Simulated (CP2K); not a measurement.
# C2H7Al (SMILES [CH3][AlH][CH3]): PBE/DZVP-MOLOPT-SR-GTH (core potential)

Aim: the energy change on altering one bond length of C2H7Al at PBE/DZVP-MOLOPT-SR-GTH (core potential), from 2 runs. 

The results are computed with CP2K 2026.2.

**1. The system as given**

The species is C2H7Al (10 atoms), meant as a singlet with charge 0. SMILES: `[CH3][AlH][CH3]`. The coordinates come from a PBE0-D4/def2-TZVP relaxation.

Bond lengths: C1–Al2 1.954 Å, Al2–C3 1.954 Å, C1–H4 1.095 Å, C1–H5 1.092 Å, C1–H6 1.096 Å, Al2–H7 1.595 Å, C3–H8 1.093 Å, C3–H9 1.095 Å, C3–H10 1.096 Å. Some angles: C1–Al2–C3 121.2°, C1–Al2–H7 120.2°, C3–Al2–H7 118.5°, Al2–C1–H4 111.1°, Al2–C1–H5 113.4°, Al2–C1–H6 110.4°, Al2–C3–H8 113.4°, Al2–C3–H9 111.0°, Al2–C3–H10 110.5°, H4–C1–H5 108.0°.

**2. A single-point energy at PBE/DZVP-MOLOPT-SR-GTH (core potential)**

Input file qs.inp:

```
&GLOBAL
  PROJECT qs
  RUN_TYPE ENERGY
  PRINT_LEVEL MEDIUM
&END
&FORCE_EVAL
  METHOD QS
  &DFT
    BASIS_SET_FILE_NAME BASIS_MOLOPT
    POTENTIAL_FILE_NAME GTH_POTENTIALS
    &QS
      METHOD GPW
      EPS_DEFAULT 1.0E-10
    &END
    &MGRID
      CUTOFF 400
      REL_CUTOFF 50
      NGRIDS 4
    &END
    &POISSON
      PERIODIC NONE
      POISSON_SOLVER WAVELET
    &END
    &SCF
      SCF_GUESS ATOMIC
      EPS_SCF 1.0E-06
      MAX_SCF 100
      ADDED_MOS 10
      &DIAGONALIZATION
        ALGORITHM STANDARD
      &END
      &MIXING
        METHOD BROYDEN_MIXING
        ALPHA 0.4
        NBUFFER 8
      &END
    &END
    &XC
      &XC_FUNCTIONAL PBE
      &END
    &END
    &PRINT
      &MOMENTS
        PERIODIC F
        REFERENCE COM
        MAX_MOMENT 1
      &END
      &MO ON
        ENERGIES T
        OCCUPATION_NUMBERS T
        NDIGITS 6
        &EACH
          QS_SCF 0
        &END
        ADD_LAST NUMERIC
      &END
      &HIRSHFELD OFF
      &END
    &END
  &END
  &SUBSYS
    &CELL
      ABC 13.8 13.8 13.8
      PERIODIC NONE
    &END
    &COORD
      UNIT bohr
      C     -2.3037651     1.7453510    -1.4802225
      Al     0.9388159     0.0411960    -1.0136491
      C      1.7081234    -1.7933501     2.0970291
      H     -3.8814975     0.4406841    -1.1738979
      H     -2.5265638     2.5860902    -3.3519962
      H     -2.5327999     3.2573209    -0.0823921
      H      3.0343332     0.1489104    -3.1770076
      H      0.1303911    -1.8519316     3.4279632
      H      2.2712618    -3.7433585     1.6899821
      H      3.3189260    -0.9276666     3.0698601
    &END
    &TOPOLOGY
      &CENTER_COORDINATES
      &END
    &END
    &KIND C
      BASIS_SET DZVP-MOLOPT-SR-GTH-q4
      POTENTIAL GTH-PBE-q4
    &END
    &KIND Al
      BASIS_SET DZVP-MOLOPT-SR-GTH-q3
      POTENTIAL GTH-PBE-q3
    &END
    &KIND H
      BASIS_SET DZVP-MOLOPT-SR-GTH-q1
      POTENTIAL GTH-PBE-q1
    &END
  &END
&END
```

The run is started by

```console
$ OMP_NUM_THREADS=1 cp2k.psmp -i qs.inp > qs.out 2>&1
```

Output:

```text
CP2K| version string:                                       CP2K version 2026.2
[...]
 GLOBAL| Method name                                                        CP2K
[...]
 GLOBAL| Run type                                                         ENERGY
[...]
 DFT| Spin restricted Kohn-Sham (RKS) calculation                            RKS
 DFT| Multiplicity                                                             1
[...]
 DFT| Charge                                                                   0
[...]
 FUNCTIONAL| PBE:
 QS| Method:                                                                 GPW
[...]
 QS| Density cutoff [a.u.]:                                                200.0
[...]
 QS| Relative density cutoff [a.u.]:                                        25.0
[...]
                             - Atoms:                                         10
[...]
                             - Spherical basis functions:                     74
[...]
 Number of electrons:                                                         18
[...]
     1 NoMix/Diag. 0.40E+00    5.5     1.03427975       -16.4555356901 -1.65E+01
[...]
    18 Broy./Diag. 0.40E+00    5.6     0.00000026       -17.5646027447  5.51E-07
  *** SCF run converged in    18 steps ***
[...]
  Overlap energy of the core charge distribution:               0.00000165627696
  Self energy of the core charge distribution:                -42.18522940109372
  Core Hamiltonian energy:                                     13.05686348178075
  Hartree energy:                                              18.33566944900080
  Exchange-correlation energy:                                 -6.77190793064059
  Total energy:                                               -17.56460274467580
[...]
                     Mulliken Population Analysis
 #  Atom  Element  Kind  Atomic population                           Net charge
       1     C        1          4.440349                             -0.440349
       2     Al       2          2.583452                              0.416548
       3     C        1          4.440114                             -0.440114
       4     H        3          0.932774                              0.067226
       5     H        3          0.932227                              0.067773
       6     H        3          0.932924                              0.067076
       7     H        3          0.939771                              0.060229
       8     H        3          0.932467                              0.067533
       9     H        3          0.932853                              0.067147
      10     H        3          0.933070                              0.066930
 # Total charge                             18.000000                  0.000000
[...]
  Dipole moment [Debye]
    X= -0.3057945E+00 Y= -0.1441015E-01 Z=  0.3077004E+00  Total=      0.4340477
 ENERGY| Total FORCE_EVAL ( QS ) energy [hartree]            -17.564602744675796
[...]
```

Run time: 1.7 min. Hardware: 1 thread of Arm Neoverse V2, shared host; peak memory 3.7 GiB.

**3. The distorted shape, same level**

Input file molecule.xyz:

```xyz
10

C     -1.263808     1.078412    -0.750984
Al     0.452092     0.176612    -0.504084
C      0.859192    -0.794188     1.142016
H     -2.098708     0.388012    -0.588884
H     -1.381708     1.523312    -1.741484
H     -1.385008     1.878512    -0.011284
H      1.560992     0.233612    -1.648884
H      0.024292    -0.825188     1.846316
H      1.201900    -1.980900     0.894300
H      1.711592    -0.336088     1.656816
```

Input file calc.inp:

```
&GLOBAL
 PROJECT_NAME calc
 RUN_TYPE ENERGY
 PRINT_LEVEL MEDIUM
&END GLOBAL

&FORCE_EVAL
 METHOD Quickstep
 &DFT
  BASIS_SET_FILE_NAME BASIS_MOLOPT
  POTENTIAL_FILE_NAME GTH_POTENTIALS
  &QS
   METHOD GPW
   EPS_DEFAULT 1.0E-10
  &END QS
  &MGRID
   CUTOFF 400
   REL_CUTOFF 50
   NGRIDS 4
  &END MGRID
  &POISSON
   PERIODIC NONE
   POISSON_SOLVER WAVELET
  &END POISSON
  &SCF
   SCF_GUESS ATOMIC
   EPS_SCF 1.0E-06
   MAX_SCF 150
   ADDED_MOS 3
   &DIAGONALIZATION
    ALGORITHM STANDARD
   &END DIAGONALIZATION
   &MIXING
    METHOD BROYDEN_MIXING
    ALPHA 0.3
    NBUFFER 8
   &END MIXING
  &END SCF
  &XC
   &XC_FUNCTIONAL PBE
   &END XC_FUNCTIONAL
  &END XC
  &PRINT
   &MOMENTS
    PERIODIC F
    REFERENCE COM
    MAX_MOMENT 1
   &END MOMENTS
   &MO ON
    ENERGIES T
    OCCUPATION_NUMBERS T
    NDIGITS 6
    &EACH
     QS_SCF 0
    &END EACH
    ADD_LAST NUMERIC
   &END MO
   &HIRSHFELD OFF
   &END HIRSHFELD
  &END PRINT
 &END DFT
 &SUBSYS
  &CELL
   ABC 13.9 13.9 13.9
   PERIODIC NONE
  &END CELL
  &TOPOLOGY
   COORD_FILE_NAME molecule.xyz
   COORD_FILE_FORMAT XYZ
   &CENTER_COORDINATES
   &END CENTER_COORDINATES
  &END TOPOLOGY
  &KIND C
   BASIS_SET DZVP-MOLOPT-SR-GTH-q4
   POTENTIAL GTH-PBE-q4
  &END KIND
  &KIND Al
   BASIS_SET DZVP-MOLOPT-SR-GTH-q3
   POTENTIAL GTH-PBE-q3
  &END KIND
  &KIND H
   BASIS_SET DZVP-MOLOPT-SR-GTH-q1
   POTENTIAL GTH-PBE-q1
  &END KIND
 &END SUBSYS
&END FORCE_EVAL
```

The run is started by

```console
$ OMP_NUM_THREADS=1 cp2k.psmp -i calc.inp > calc.out 2>&1
```

Output, cut to the lines that bear on the results:

```text
CP2K| version string:                                       CP2K version 2026.2
[...]
 GLOBAL| Method name                                                        CP2K
[...]
 GLOBAL| Run type                                                         ENERGY
[...]
 DFT| Spin restricted Kohn-Sham (RKS) calculation                            RKS
 DFT| Multiplicity                                                             1
[...]
 DFT| Charge                                                                   0
[...]
 FUNCTIONAL| PBE:
 QS| Method:                                                                 GPW
[...]
 QS| Density cutoff [a.u.]:                                                200.0
[...]
 QS| Relative density cutoff [a.u.]:                                        25.0
[...]
                             - Atoms:                                         10
[...]
                             - Spherical basis functions:                     74
[...]
 Number of electrons:                                                         18
[...]
     1 NoMix/Diag. 0.30E+00    5.4     1.03598730       -16.4227826577 -1.64E+01
[...]
    20 Broy./Diag. 0.30E+00    5.7     0.00000081       -17.5531028517  3.87E-06
  *** SCF run converged in    20 steps ***
[...]
  Overlap energy of the core charge distribution:               0.00000138849668
  Self energy of the core charge distribution:                -42.18522940109372
  Core Hamiltonian energy:                                     12.92763082469151
  Hartree energy:                                              18.43138815793301
  Exchange-correlation energy:                                 -6.72689382169462
  Total energy:                                               -17.55310285166714
[...]
                     Mulliken Population Analysis
 #  Atom  Element  Kind  Atomic population                           Net charge
       1     C        1          4.440244                             -0.440244
       2     Al       2          2.599988                              0.400012
       3     C        1          4.466088                             -0.466088
       4     H        3          0.932683                              0.067317
[...]
  Dipole moment [Debye]
    X= -0.3091472E+00 Y= -0.9483020E-02 Z=  0.3276140E+00  Total=      0.4505473
 ENERGY| Total FORCE_EVAL ( QS ) energy [hartree]            -17.553102851667141
[...]
```

Wall time 2 min (1 thread of Arm Neoverse V2, shared host); peak memory 3.7 GiB.

**4. Summary of results**

At PBE/DZVP-MOLOPT-SR-GTH (core potential):

```
                                                         quantity         value
                                        first shape: total energy  -17.56460 Eh
                                       first shape: dipole moment        0.43 D
                                         first shape: HOMO energy      -6.35 eV
                                         first shape: LUMO energy      -1.41 eV
                                       first shape: HOMO–LUMO gap       4.94 eV
                                    distorted shape: total energy  -17.55310 Eh
                                   distorted shape: dipole moment        0.45 D
                                     distorted shape: HOMO energy      -6.33 eV
                                     distorted shape: LUMO energy      -1.40 eV
                                   distorted shape: HOMO–LUMO gap       4.93 eV
energy change with the C3–H9 bond stretched from 1.095 to 1.260 Å      0.313 eV
```

With the C3–H9 bond stretched from 1.095 to 1.260 Å the energy rises by 0.31 eV (7.2 kcal/mol). The first shape isn't relaxed at this level, so the change isn't measured from a minimum.
